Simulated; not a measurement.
A first try at a single point in a Gaussian basis of C₃H₆FN, SMILES CC(F)C=N, using the Python package of the program (0.2.0).

Input file `c3h6fn.xyz`:
```text
11

C    -0.98960    0.32090    0.78040
C     0.26590   -0.31770    0.41940
F    -0.01130   -1.63690    0.18690
C     0.95840    0.34030   -0.80090
N     1.04270   -0.30050   -1.93890
H    -0.89410    1.44800    0.96780
H    -1.73000    0.26930   -0.04810
H    -1.44790   -0.08490    1.64390
H     0.98230   -0.21800    1.29200
H     1.20970    1.38100   -0.68560
H     0.67920   -1.25840   -1.79650
```

`energy_c3h6fn.py`:
```python
from pathlib import Path
import json

import dft as az


def main() -> None:
    molecule = az.Crystal.molecule_from_extxyz("c3h6fn.xyz")

    base = molecule.calculation().correlation("MP2").orbitals()
    out = base.run(runs_dir="runs")
    summary = out.report

    for key in ("converged", "free_energy_ev", "reference_energy_ev", "n_frozen", "n_occupied", "n_virtual"):
        print(f"{key:22s} {summary[key]}")

    parts = summary["correlation"]
    for name in ("random_phase", "coupled_cluster", "perturbative"):
        if name in parts:
            print(f"{name:16s} {parts[name]['energy']['hartree']:12.7f} Ha")
    if "second_order" in parts:
        pair = parts["second_order"]
        print(f"MP2 same spin {pair['same_spin']['hartree']:.7f} Ha, opposite spin {pair['opposite_spin']['hartree']:.7f} Ha")

    field = summary["mean_field"]
    print("<S^2> =", round(abs(field["state"]["spin_squared"]), 4), " all-electron relativity setting:", field["relativity"])
    print("passes:", field["passes"])
    if "symmetry" in field:
        print("occupied orbitals by irrep:", field["symmetry"]["occupied"])

    lines = Path(summary["orbitals_path"]).read_text().splitlines()
    field_of = lambda key: [line.split("=")[1].strip() for line in lines if line.startswith(key)]
    orbitals = [(27.211386 * float(e), s, float(n)) for e, s, n in zip(field_of("Ene="), field_of("Spin="), field_of("Occup="))]
    homo = max(e for e, _, n in orbitals if n > 0.5)
    lumo = min(e for e, _, n in orbitals if n < 0.5)
    for e, spin, n in sorted(orbitals):
        if homo - 15 < e < lumo + 5:
            print(f"{spin:6s} {e:10.3f} eV  occupation {n:.0f}")
    with open("c3h6fn.json", "w") as handle:
        json.dump({k: summary[k] for k in ("free_energy_ev", "reference_energy_ev", "n_occupied", "n_virtual")}, handle, indent=1)


if __name__ == "__main__":
    main()
```

```console
$ python energy_c3h6fn.py
Traceback (most recent call last):
  File "energy_c3h6fn.py", line 44, in <module>
    main()
    ~~~~^^
  File "energy_c3h6fn.py", line 11, in main
    out = base.run(runs_dir="runs")
  ...
dft.RefusalError: invalid value for `correlation`: it needs basis.gaussian or hamiltonian.integrals
```
(Library frames cut from the traceback.)

Find the fault and give the corrected script.

The fault: no basis is stated. The correction:

```diff
--- before
+++ after
@@ -9,3 +9,6 @@
 
-    base = molecule.calculation().correlation("MP2").orbitals()
+    base = molecule.calculation()
+    base = base.basis(gaussian="6-31G*")
+    base = base.correlation("MP2")
+    base = base.orbitals()
     out = base.run(runs_dir="runs")
```

With that change:

Running `python energy_c3h6fn.py` prints:
```text
converged              True
free_energy_ev         -7392.330112646535
reference_energy_ev    -7372.692050631
n_frozen               5
n_occupied             [15, 15]
n_virtual              [67, 67]
MP2 same spin -0.1839607 Ha, opposite spin -0.5377248 Ha
<S^2> = 0.0  all-electron relativity setting: none
passes: {'evaluations': 11, 'products': 28}
occupied orbitals by irrep: [{'A': 20}, {'A': 20}]
Alpha     -24.482 eV  occupation 2
Alpha     -22.091 eV  occupation 2
Alpha     -19.868 eV  occupation 2
Alpha     -19.568 eV  occupation 2
Alpha     -18.560 eV  occupation 2
Alpha     -16.463 eV  occupation 2
Alpha     -16.258 eV  occupation 2
Alpha     -15.405 eV  occupation 2
Alpha     -14.707 eV  occupation 2
Alpha     -14.101 eV  occupation 2
Alpha     -11.618 eV  occupation 2
Alpha     -11.438 eV  occupation 2
Alpha       4.055 eV  occupation 0
Alpha       6.345 eV  occupation 0
Alpha       7.302 eV  occupation 0
Alpha       7.419 eV  occupation 0
Alpha       7.523 eV  occupation 0
Alpha       8.501 eV  occupation 0
Alpha       8.665 eV  occupation 0
```

File `c3h6fn.json` afterwards:
```json
{
 "free_energy_ev": -7392.330112646535,
 "reference_energy_ev": -7372.692050631,
 "n_occupied": [
  15,
  15
 ],
 "n_virtual": [
  67,
  67
 ]
}
```

Total energies depend on the basis set; only differences at equal settings carry meaning. The geometry is a force-field or estimated start, not a minimum of this method, and the basis set is short of its limit. Alpha marks a spatial orbital of a restricted run, filled by both spins. Levels such as HOMO and LUMO are orbital energies: in Hartree-Fock the gap is too wide and the LUMO hangs on the basis. S² is that of the Hartree-Fock reference. Wall time of the script: 1.7 s on 1 thread of Arm Neoverse V1 (shared host), peak memory 0.21 GiB.
